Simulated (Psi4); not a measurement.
**C6H5 (SMILES [c]1ccccc1): USVWN5/def2-SVP**

Aim: the vertical ionisation energy of C6H5 at USVWN5/def2-SVP, from 2 runs. 

The calculation is run with Psi4 1.11.

4 further runs of the same task are left out: 3 that didn't finish, 1 set aside as unsound or not needed.

### Step 1. The structure to begin with

The species is C6H5 (11 atoms), meant as a doublet with charge 0. SMILES: `[c]1ccccc1`. The coordinates come from a PBE0-D4/def2-TZVP relaxation.

Bond lengths: C1–C2 1.368 Å, C2–C3 1.395 Å, C3–C4 1.388 Å, C4–C5 1.388 Å, C1–C6 1.368 Å, C5–C6 1.395 Å, C2–H7 1.084 Å, C3–H8 1.085 Å, C4–H9 1.084 Å, C5–H10 1.085 Å, C6–H11 1.084 Å. Some angles: C1–C2–C3 116.5°, C2–C1–C6 126.0°, C2–C3–C4 120.2°, C3–C4–C5 120.7°, C4–C5–C6 120.2°, C1–C6–C5 116.5°, C1–C2–H7 122.4°, C3–C2–H7 121.1°, C2–C3–H8 119.7°, C4–C3–H8 120.1°.

### Step 2. Energy and gradient at USVWN5/def2-SVP

Input file job.in:

```
memory 1600 mb

molecule molecule1 {
  0 2
  C     -0.261910    -0.809060    -1.292960
  C      0.240620    -1.496160    -0.221760
  C      0.472540    -0.756280     0.937820
  C      0.195410     0.603840     0.965040
  C     -0.314040     1.245760    -0.155610
  C     -0.554240     0.527170    -1.326830
  H      0.451430    -2.558820    -0.259770
  H      0.870560    -1.248870     1.818620
  H      0.378680     1.170410     1.870580
  H     -0.527290     2.308980    -0.124530
  H     -0.951760     1.013040    -2.210600
  units angstrom
  symmetry c1
  no_reorient
  no_com
}

set basis def2-SVP
set reference uks
set puream true
set e_convergence 1e-09
set d_convergence 1e-08
set scf_type pk
set dft_radial_points 99
set dft_spherical_points 590
set maxiter 100

energy_value, wavefunction = gradient('scf', dft_functional={"name": "SVWN5", "x_functionals": {"LDA_X": {}}, "c_functionals": {"LDA_C_VWN": {}}}, return_wfn=True)
oeprop(wavefunction, 'DIPOLE', 'WIBERG_LOWDIN_INDICES', 'QUADRUPOLE', title='SCF')
print_variables()
```

Launch:

```
$ psi4 -i job.in -o job.out -n 1
```

job.out:

```text
[...]
  Running in c1 symmetry.
[...]
  Nuclear repulsion =  195.421394403802537
[...]
  Multiplicity = 2
[...]
  Nalpha       = 21
  Nbeta        = 20
[...]
    Number of basis functions: 109
[...]
   @UKS iter   1:  -228.72223353782181    2.92122e-01   8.40201e-03 ADIIS/DIIS
[...]
   @UKS iter  15:  -229.25029887173079   -2.61480e-12   2.81472e-09 DIIS
[...]
   @S^2 Observed:                7.553300318E-01
[...]
    Orbital Energies [Eh]
    ---------------------
    Alpha Occupied:
       1A     -9.812837     2A     -9.800060     3A     -9.800039
       4A     -9.798767     5A     -9.798746     6A     -9.792775
       7A     -0.782934     8A     -0.677575     9A     -0.666923
      10A     -0.547880    11A     -0.533719    12A     -0.472156
      13A     -0.417040    14A     -0.402017    15A     -0.389255
      16A     -0.348413    17A     -0.347278    18A     -0.317092
      19A     -0.244737    20A     -0.244354    21A     -0.196973
    Alpha Virtual:
      22A     -0.052694    23A     -0.045148    24A      0.039635
      25A      0.071935    26A      0.088805    27A      0.098407
[...]
  @UKS Final Energy:  -229.25029887173079
   => Energetics <=
    Nuclear Repulsion Energy =            195.4213944038025375
    One-Electron Energy =                -696.8710969270775877
    Two-Electron Energy =                 304.3397600293239407
    DFT Exchange-Correlation Energy =     -32.1403563777796890
    Empirical Dispersion Energy =           0.0000000000000000
    VV10 Nonlocal Energy =                  0.0000000000000000
    Total Energy =                       -229.2502988717307915
[...]
  -Total Gradient:
     Atom            X                  Y                   Z
    ------   -----------------  -----------------  -----------------
       1        0.000585150432     0.001814716163     0.002902546028
       2        0.002125929097    -0.006283725146     0.002418009602
       3        0.002411347191    -0.003905527347     0.004724225170
       4        0.001160718540     0.003611645662     0.005770506198
       5       -0.001613818888     0.006321294383    -0.000862626566
       6       -0.002431536030     0.005338989627    -0.003925006270
       7       -0.003049412656     0.014113204302    -0.000237336941
       8       -0.004956936309     0.006318005948    -0.010861688938
       9       -0.002255073264    -0.006956317647    -0.011114150823
      10        0.002722262318    -0.013227995110    -0.000186132618
      11        0.005301219291    -0.007144755545     0.011370912410
[...]
 Multipole Moments:
 ------------------------------------------------------------------------------------
     Multipole            Electronic (a.u.)      Nuclear  (a.u.)        Total (a.u.)
 ------------------------------------------------------------------------------------
 L = 1.  Multiply by 2.5417464519 to convert [e a0] to [Debye]
 Dipole X            :          2.1558844           -2.0940055            0.0618788
 Dipole Y            :          6.6609374           -6.4697420            0.1911955
 Dipole Z            :         10.6451984          -10.3396365            0.3055619
 Magnitude           :                                                    0.3657223
 L = 2.  Multiply by 1.3450342976 to convert [e a0^2] to [Debye ang]
 Quadrupole XX       :        -52.9184545           25.1817438          -27.7367107
 Quadrupole XY       :         35.7321152          -37.1607767           -1.4286615
[...]
```

Run time: 32 s. Hardware: 1 thread of Intel Xeon 6975P-C (Granite Rapids), shared host; peak memory 0.59 GiB.

### Step 3. The singlet cation: the energy at SVWN5/def2-SVP

Input file calc.py:

```python
import psi4

psi4.set_memory('1600 MB')
psi4.set_num_threads(1)
psi4.set_output_file('c6h5.out', False)

molecule = psi4.geometry("""
1 1
C     -0.261910    -0.809060    -1.292960
C      0.240620    -1.496160    -0.221760
C      0.472540    -0.756280     0.937820
C      0.195410     0.603840     0.965040
C     -0.314040     1.245760    -0.155610
C     -0.554240     0.527170    -1.326830
H      0.451430    -2.558820    -0.259770
H      0.870560    -1.248870     1.818620
H      0.378680     1.170410     1.870580
H     -0.527290     2.308980    -0.124530
H     -0.951760     1.013040    -2.210600
units angstrom
symmetry c1
""")

psi4.set_options({
    'basis': 'def2-SVP',
    'puream': True,
    'e_convergence': 1e-09,
    'd_convergence': 1e-08,
    'scf_type': 'pk',
    'dft_radial_points': 99,
    'dft_spherical_points': 590,
})

E, wfn = psi4.energy("scf", dft_functional={"name": "SVWN5", "x_functionals": {"LDA_X": {}}, "c_functionals": {"LDA_C_VWN": {}}}, molecule=molecule, return_wfn=True)
print(f'scf energy: {E:.10f} Eh')
```

Launch:

```
$ python calc.py
```

c6h5.out:

```text
[...]
  Running in c1 symmetry.
[...]
  Nuclear repulsion =  195.421394403802537
[...]
  Multiplicity = 1
[...]
  Nalpha       = 20
  Nbeta        = 20
[...]
    Number of basis functions: 109
[...]
   @RKS iter   1:  -228.43256372631532    5.81792e-01   8.21854e-03 ADIIS/DIIS
[...]
   @RKS iter  13:  -228.92562827325759   -2.58979e-10   7.62389e-09 DIIS
[...]
    Orbital Energies [Eh]
    ---------------------
    Doubly Occupied:
       1A    -10.124066     2A    -10.049877     3A    -10.049852
       4A    -10.032943     5A    -10.032926     6A    -10.013272
       7A     -1.025772     8A     -0.914622     9A     -0.901938
      10A     -0.781106    11A     -0.765541    12A     -0.697887
      13A     -0.656880    14A     -0.620665    15A     -0.617783
      16A     -0.580688    17A     -0.567091    18A     -0.539955
      19A     -0.473749    20A     -0.471546
[...]
  @RKS Final Energy:  -228.92562827325759
   => Energetics <=
    Nuclear Repulsion Energy =            195.4213944038025375
    One-Electron Energy =                -687.1326594357628892
    Two-Electron Energy =                 294.5559082247528977
    DFT Exchange-Correlation Energy =     -31.7702714660501186
    Empirical Dispersion Energy =           0.0000000000000000
    VV10 Nonlocal Energy =                  0.0000000000000000
    Total Energy =                       -228.9256282732575869
[...]
 Multipole Moments:
 ------------------------------------------------------------------------------------
     Multipole            Electronic (a.u.)      Nuclear  (a.u.)        Total (a.u.)
 ------------------------------------------------------------------------------------
 L = 1.  Multiply by 2.5417464519 to convert [e a0] to [Debye]
 Dipole X            :         -0.4118844            0.3559825           -0.0559018
 Dipole Y            :         -1.2724507            1.0998730           -0.1725777
 Dipole Z            :         -2.0335205            1.7577460           -0.2757745
 Magnitude           :                                                    0.3300903
[...]
```

On the terminal:

```text
scf energy: -228.9256282733 Eh
```

Run time: 20 s. Hardware: 1 thread of Intel Xeon 6975P-C (Granite Rapids), shared host; peak memory 0.59 GiB.

### Step 4. Summary of results

At USVWN5/def2-SVP:

| quantity | value |
| --- | --- |
| doublet C6H5: total energy | -229.25030 Eh |
| doublet C6H5: dipole moment | 0.93 D |
| doublet C6H5: HOMO energy (highest over α and β) | -5.36 eV |
| doublet C6H5: LUMO energy (lowest over α and β) | -3.54 eV |
| doublet C6H5: ⟨S²⟩ | 0.755 |
| doublet C6H5: largest force on an atom | 0.743 eV/Å |
| singlet cation: total energy | -228.92563 Eh |
| singlet cation: HOMO energy | -12.83 eV |
| singlet cation: LUMO energy | -12.13 eV |
| singlet cation: HOMO–LUMO gap | 0.70 eV |
| vertical ionisation energy (to the singlet cation) | 8.835 eV |

What this shows: The vertical ionisation energy comes to 8.83 eV (204 kcal/mol). The largest force (doublet C6H5) is 0.74 eV/Å: the shape isn't a stationary point for this species at this level. Only the singlet of the ionised species was computed; a triplet could lie lower.
